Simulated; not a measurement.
Born–Oppenheimer molecular dynamics of CHF$_{3}$O (6 atoms, charge 0, multiplicity 1). It goes on from the last frame of an earlier run, with new velocities.

These are results of an electronic-structure code, RKS BHLYP/def2-SVP, not measurements.

| Item | Value |
| --- | --- |
| ensemble | NVT, Langevin thermostat |
| time step | 1 fs |
| steps asked | 150 |
| set temperature | 200 K |
| friction | 0.01 /fs |
| seed | 352900 |

Frames 10 fs apart, positions in Å, forces in eV/Å.

Velocities at 0 fs (Å/ps):

```
O -0.40 -2.72 -3.59
C -4.74 0.50 -5.88
F 3.24 4.33 5.09
F 0.28 -2.62 3.04
F -0.47 0.51 -1.04
H 5.32 -4.67 -6.62
```

```xyz
6
Properties=species:S:1:pos:R:3:forces:R:3 time_fs=0 energy_less_start_eV=0.000 T=167
O -0.285 0.210 1.034 0.22 0.78 -0.76
C 0.142 -0.200 -0.152 -0.18 -1.63 -1.05
F -0.901 -0.251 -1.025 1.04 -0.17 0.71
F 0.668 -1.426 -0.023 -0.62 1.38 -0.26
F 1.050 0.579 -0.739 -0.41 -0.27 0.68
H -0.749 1.030 0.826 -0.05 -0.09 0.67
6
Properties=species:S:1:pos:R:3:forces:R:3 time_fs=10 energy_less_start_eV=0.049 T=76
O -0.269 0.199 0.992 0.41 -0.32 1.26
C 0.130 -0.243 -0.196 0.76 2.15 1.71
F -0.868 -0.225 -0.996 -1.64 -1.05 -2.00
F 0.657 -1.404 -0.010 0.16 -0.99 -0.62
F 1.032 0.573 -0.739 0.49 -0.19 -0.06
H -0.729 1.026 0.946 -0.17 0.39 -0.29
6
Properties=species:S:1:pos:R:3:forces:R:3 time_fs=20 energy_less_start_eV=-0.052 T=183
O -0.252 0.203 1.020 -0.52 1.43 0.84
C 0.145 -0.183 -0.159 -0.50 -1.62 -1.20
F -0.875 -0.244 -1.034 0.25 -0.09 0.35
F 0.661 -1.385 -0.028 -0.04 -0.14 -0.20
F 1.038 0.578 -0.726 0.68 0.83 -0.07
H -0.660 1.075 0.930 0.13 -0.40 0.28
6
Properties=species:S:1:pos:R:3:forces:R:3 time_fs=30 energy_less_start_eV=0.022 T=129
O -0.254 0.250 1.085 0.11 -0.42 -2.34
C 0.129 -0.194 -0.166 0.46 1.28 0.26
F -0.861 -0.262 -1.076 0.65 0.25 1.26
F 0.666 -1.373 -0.055 -0.27 -0.08 0.25
F 1.074 0.623 -0.704 -1.15 -0.59 0.60
H -0.622 1.141 1.008 0.19 -0.44 -0.02
6
Properties=species:S:1:pos:R:3:forces:R:3 time_fs=40 energy_less_start_eV=-0.067 T=308
O -0.241 0.252 1.033 0.00 -0.64 -0.43
C 0.161 -0.156 -0.179 -0.07 -0.59 0.46
F -0.818 -0.282 -1.064 -0.09 0.73 0.11
F 0.670 -1.363 -0.066 0.36 0.25 0.27
F 1.072 0.666 -0.672 -0.14 -0.08 -0.24
H -0.526 1.160 1.029 -0.07 0.33 -0.18
6
Properties=species:S:1:pos:R:3:forces:R:3 time_fs=50 energy_less_start_eV=0.090 T=178
O -0.241 0.228 0.966 -0.64 -0.21 2.80
C 0.201 -0.160 -0.182 -0.79 -0.18 -0.33
F -0.772 -0.280 -1.039 -1.12 0.37 -1.64
F 0.694 -1.339 -0.066 1.59 -1.28 0.16
F 1.053 0.714 -0.636 1.23 0.33 -1.02
H -0.464 1.139 0.948 -0.27 0.97 0.02
6
Properties=species:S:1:pos:R:3:forces:R:3 time_fs=60 energy_less_start_eV=-0.013 T=350
O -0.281 0.212 0.992 0.39 -0.03 -0.49
C 0.211 -0.173 -0.204 -0.50 0.94 1.20
F -0.778 -0.243 -1.089 0.81 -0.23 -0.18
F 0.779 -1.351 -0.059 -0.12 0.83 -0.60
F 1.087 0.765 -0.629 -0.50 -1.34 -0.12
H -0.435 1.159 0.936 -0.09 -0.17 0.19
6
Properties=species:S:1:pos:R:3:forces:R:3 time_fs=70 energy_less_start_eV=0.054 T=208
O -0.289 0.184 1.001 -0.13 1.08 0.13
C 0.197 -0.130 -0.184 0.85 -1.22 -1.22
F -0.766 -0.209 -1.147 1.34 -0.21 1.38
F 0.839 -1.330 -0.069 -1.46 1.86 -0.49
F 1.101 0.747 -0.648 -0.75 -0.45 0.49
H -0.444 1.146 1.094 0.15 -1.06 -0.30
6
Properties=species:S:1:pos:R:3:forces:R:3 time_fs=80 energy_less_start_eV=0.057 T=180
O -0.276 0.164 0.994 -0.28 0.32 -0.05
C 0.219 -0.147 -0.219 -1.13 1.70 1.05
F -0.708 -0.201 -1.159 -0.42 -0.51 0.05
F 0.836 -1.242 -0.095 0.62 -2.84 -0.16
F 1.084 0.721 -0.640 1.09 1.74 -0.44
H -0.503 1.093 1.108 0.12 -0.41 -0.44
6
Properties=species:S:1:pos:R:3:forces:R:3 time_fs=90 energy_less_start_eV=0.017 T=203
O -0.291 0.145 0.977 -0.44 0.82 -0.07
C 0.201 -0.104 -0.213 1.95 -1.46 -0.64
F -0.668 -0.215 -1.182 -1.09 0.23 -0.25
F 0.838 -1.241 -0.128 0.24 -0.96 0.00
F 1.101 0.777 -0.636 -0.20 0.78 0.36
H -0.576 1.049 0.930 -0.46 0.59 0.59
6
Properties=species:S:1:pos:R:3:forces:R:3 time_fs=100 energy_less_start_eV=0.021 T=168
O -0.322 0.184 0.942 0.60 -0.75 -0.20
C 0.268 -0.128 -0.238 -1.53 2.07 0.32
F -0.648 -0.230 -1.206 0.47 0.18 0.15
F 0.854 -1.277 -0.145 0.57 0.16 0.18
F 1.117 0.861 -0.611 -0.48 -1.38 0.25
H -0.678 1.072 1.048 0.37 -0.27 -0.70
6
Properties=species:S:1:pos:R:3:forces:R:3 time_fs=110 energy_less_start_eV=0.082 T=161
O -0.307 0.192 0.904 -0.39 1.56 -0.01
C 0.270 -0.084 -0.240 0.54 -2.04 -0.72
F -0.610 -0.218 -1.225 0.18 0.38 -0.11
F 0.882 -1.282 -0.150 -0.04 1.76 -0.07
F 1.107 0.903 -0.578 -0.03 -0.98 -0.13
H -0.530 1.131 0.755 -0.26 -0.68 1.04
```

Of the whole run (150 fs, mean temperature of the second half 244 K): The mean temperature of the second half is 22 % above the set value. A run of 0.15 ps of so small a system gives no equilibrium averages.

Time of the run: 4.9 min on 1 thread of Arm Neoverse V2, on a shared host, peak memory 0.14 GiB.
